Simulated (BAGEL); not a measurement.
**B3LYP/aug-cc-pVDZ (density fitting with qzvpp-jkfit) run of CH5BS (SMILES [H]B([H])SC)**

Aim: the energy change on altering one bond length of CH5BS at B3LYP/aug-cc-pVDZ (density fitting with qzvpp-jkfit), from 2 runs. 

The results are computed with BAGEL 1.2.2.

2 further runs of the same task are left out: 1 that didn't finish, 1 set aside as unsound or not needed. Runs told in other sessions of the task aren't counted.

## (1) Starting point

CH5BS has 8 atoms, charge 0, and is taken as a singlet. SMILES: `[H]B([H])SC`. The shape is that of a GFN2-xTB optimisation.

Bond lengths: B1–S4 1.743 Å, S4–C5 1.831 Å, B1–H2 1.168 Å, B1–H3 1.166 Å, C5–H6 1.084 Å, C5–H7 1.084 Å, C5–H8 1.086 Å. Angles: B1–S4–C5 104.6°, H2–B1–S4 120.5°, H3–B1–S4 116.7°, S4–C5–H6 110.1°, S4–C5–H7 107.5°, S4–C5–H8 108.6°, H2–B1–H3 122.8°, H6–C5–H7 110.4°, H6–C5–H8 110.4°, H7–C5–H8 109.8°.

## (2) The energy at B3LYP/aug-cc-pVDZ (density fitting with qzvpp-jkfit)

Contents of job.json:

```json
{ "bagel": [

{
  "title": "molecule",
  "basis": "aug-cc-pvdz.json",
  "df_basis": "qzvpp-jkfit",
  "angstrom": true,
  "geometry": [
    { "atom": "B", "xyz": [    0.504820,    1.076520,   -1.039970 ] },
    { "atom": "H", "xyz": [    1.392850,    1.121670,   -0.282150 ] },
    { "atom": "H", "xyz": [    0.461190,    1.736030,   -2.001130 ] },
    { "atom": "S", "xyz": [   -0.823740,   -0.020990,   -0.781410 ] },
    { "atom": "C", "xyz": [   -0.431520,   -0.855950,    0.800170 ] },
    { "atom": "H", "xyz": [    0.641880,   -0.891960,    0.946010 ] },
    { "atom": "H", "xyz": [   -0.840650,   -1.858890,    0.749880 ] },
    { "atom": "H", "xyz": [   -0.904820,   -0.306430,    1.608590 ] }
  ]
},
{ "title": "ks", "xc_func": "b3lyp", "charge": 0 },
{ "title": "print", "file": "orbitals.molden", "orbitals": true }

]}
```

The basis set aug-cc-pVDZ is read from a file made from the Basis Set Exchange's data (not shown).

On the command line:

```console
$ BAGEL_NUM_THREADS=1 BAGEL job.json > job.out
```

What it wrote:

```text
* using 1 threads per process

  ===============================================================
  ===============================================================

  *** Geometry ***

  { "atom" : "B", "xyz" : [      0.953972,      2.034328,     -1.965258 ] },
  { "atom" : "H", "xyz" : [      2.632105,      2.119649,     -0.533186 ] },
  { "atom" : "H", "xyz" : [      0.871523,      3.280621,     -3.781588 ] },
  { "atom" : "S", "xyz" : [     -1.556643,     -0.039665,     -1.476651 ] },
  { "atom" : "C", "xyz" : [     -0.815455,     -1.617511,      1.512102 ] },
  { "atom" : "H", "xyz" : [      1.212977,     -1.685560,      1.787700 ] },
  { "atom" : "H", "xyz" : [     -1.588598,     -3.512793,      1.417068 ] },
  { "atom" : "H", "xyz" : [     -1.709862,     -0.579069,      3.039795 ] },

  Number of auxiliary basis functions:      368

  Since a DF basis is specified, we compute 2- and 3-index integrals:
    o Being stored without compression. Storage requirement is 0.041 GB

  Number of basis functions:      118
  Number of electrons      :       32

    * METHOD: MOLECULE                             0.16

  *** Kohn-Sham DFT ***

    * Removing 13719 points whose weight is below 1.00e-10
    * Grid points: 105529

  === Nuclear Repulsion ===
    94.6300015073

       - DIIS with orbital gradients will be used.

  === KS iteration (b3lyp / aug-cc-pvdz.json) ===
      0       -429.78805751          0.09177633           0.39
      1       -448.84550097          0.10757787           0.39
      2       -432.16424239          0.11416662           0.39
      3       -460.08427736          0.07000695           0.40
      4       -464.02257709          0.01758328           0.39
      5       -463.89290854          0.02177688           0.40
      6       -464.16634515          0.00676059           0.39
      7       -464.17952756          0.00578040           0.40
      8       -464.19456503          0.00060607           0.40
      9       -464.19474107          0.00011668           0.40
     10       -464.19474719          0.00002308           0.40
     11       -464.19474746          0.00000353           0.40
     12       -464.19474747          0.00000174           0.40
     13       -464.19474747          0.00000081           0.40
     14       -464.19474747          0.00000021           0.40
     15       -464.19474747          0.00000008           0.40
     16       -464.19474747          0.00000003           0.40
     17       -464.19474747          0.00000001           0.40
    * SCF iteration converged.

    * Permanent dipole moment:
           (   -0.055189,     0.348379,    -0.566878) a.u.

    * METHOD: KS                                   7.74

    * METHOD: PRINT                                0.02

  ===============================================================
```

Wall time 8.1 s (1 thread of Arm Neoverse V2, shared host); peak memory 0.56 GiB.

## (3) The distorted shape at the same level

Contents of calc.json:

```json
{ "bagel" : [

{
  "title" : "molecule",
  "basis" : "aug-cc-pvdz.json",
  "df_basis" : "qzvpp-jkfit",
  "angstrom" : true,
  "geometry" : [
    { "atom" : "B", "xyz" : [    0.387162,    1.326990,   -1.514410 ] },
    { "atom" : "H", "xyz" : [    1.275192,    1.372140,   -0.756590 ] },
    { "atom" : "H", "xyz" : [    0.343532,    1.986500,   -2.475570 ] },
    { "atom" : "S", "xyz" : [   -0.941398,    0.229480,   -1.255850 ] },
    { "atom" : "C", "xyz" : [   -0.431520,   -0.855950,    0.800170 ] },
    { "atom" : "H", "xyz" : [    0.641880,   -0.891960,    0.946010 ] },
    { "atom" : "H", "xyz" : [   -0.840650,   -1.858890,    0.749880 ] },
    { "atom" : "H", "xyz" : [   -0.904820,   -0.306430,    1.608590 ] }
  ]
},
{ "title" : "ks", "xc_func" : "b3lyp", "charge" : 0 },
{ "title" : "print", "file" : "orbitals.molden", "orbitals" : true }

]}
```

The basis set aug-cc-pVDZ is read from a file made from the Basis Set Exchange's data (not shown).

On the command line:

```console
$ BAGEL_NUM_THREADS=1 BAGEL calc.json > calc.out
```

What it wrote:

```text
* using 1 threads per process

  ===============================================================
  ===============================================================

  *** Geometry ***

  { "atom" : "B", "xyz" : [      0.731630,      2.507648,     -2.861820 ] },
  { "atom" : "H", "xyz" : [      2.409764,      2.592969,     -1.429748 ] },
  { "atom" : "H", "xyz" : [      0.649181,      3.753941,     -4.678149 ] },
  { "atom" : "S", "xyz" : [     -1.778984,      0.433654,     -2.373213 ] },
  { "atom" : "C", "xyz" : [     -0.815455,     -1.617511,      1.512102 ] },
  { "atom" : "H", "xyz" : [      1.212977,     -1.685560,      1.787700 ] },
  { "atom" : "H", "xyz" : [     -1.588598,     -3.512793,      1.417068 ] },
  { "atom" : "H", "xyz" : [     -1.709862,     -0.579069,      3.039795 ] },

  Number of auxiliary basis functions:      368

  Since a DF basis is specified, we compute 2- and 3-index integrals:
    o Being stored without compression. Storage requirement is 0.041 GB

  Number of basis functions:      118
  Number of electrons      :       32

    * METHOD: MOLECULE                             0.15

  *** Kohn-Sham DFT ***

    * Removing 12875 points whose weight is below 1.00e-10
    * Grid points: 106373

  === Nuclear Repulsion ===
    85.0119210432

       - DIIS with orbital gradients will be used.

  === KS iteration (b3lyp / aug-cc-pvdz.json) ===
      0       -419.95533314          0.07698785           0.40
      1       -338.50736276          0.15642711           0.43
      2       -419.83945156          0.06721599           0.42
      3       -445.02656043          0.08293556           0.39
      4       -454.05816102          0.08876326           0.36
      5       -449.92109191          0.08241988           0.36
      6       -449.40617259          0.08364716           0.37
      7       -456.64951428          0.08238061           0.42
      8       -430.97267280          0.11630132           0.42
      9       -463.82917032          0.02236119           0.41
     10       -464.02418559          0.01181009           0.35
     11       -464.14154330          0.00369107           0.35
     12       -464.14549657          0.00239075           0.36
     13       -464.14936555          0.00052479           0.39
     14       -464.14947801          0.00014948           0.42
     15       -464.14948969          0.00002086           0.42
     16       -464.14948999          0.00000499           0.38
     17       -464.14949001          0.00000216           0.34
     18       -464.14949001          0.00000097           0.36
     19       -464.14949001          0.00000024           0.35
     20       -464.14949001          0.00000007           0.39
     21       -464.14949001          0.00000001           0.42
     22       -464.14949001          0.00000000           0.42
    * SCF iteration converged.

    * Permanent dipole moment:
           (   -0.121695,     0.379700,    -0.672269) a.u.

    * METHOD: KS                                   9.54

    * METHOD: PRINT                                0.02

  ===============================================================
```

Wall time 9.9 s (1 thread of Arm Neoverse V2, shared host); peak memory 0.56 GiB.

## (4) Outcome

At B3LYP/aug-cc-pVDZ (density fitting with qzvpp-jkfit):

| quantity | value |
| --- | --- |
| first shape: total energy | -464.19475 Eh |
| first shape: dipole moment | 1.70 D |
| first shape: HOMO energy | -7.63 eV |
| first shape: LUMO energy | -1.30 eV |
| first shape: HOMO–LUMO gap | 6.34 eV |
| distorted shape: total energy | -464.14949 Eh |
| distorted shape: dipole moment | 1.99 D |
| distorted shape: HOMO energy | -7.79 eV |
| distorted shape: LUMO energy | -2.45 eV |
| distorted shape: HOMO–LUMO gap | 5.34 eV |
| energy change with the S4–C5 bond stretched from 1.831 to 2.380 Å | 1.232 eV |

In words: With the S4–C5 bond stretched from 1.831 to 2.380 Å the energy rises by 1.23 eV (28 kcal/mol). The first shape isn't relaxed at this level, so the change isn't measured from a minimum.
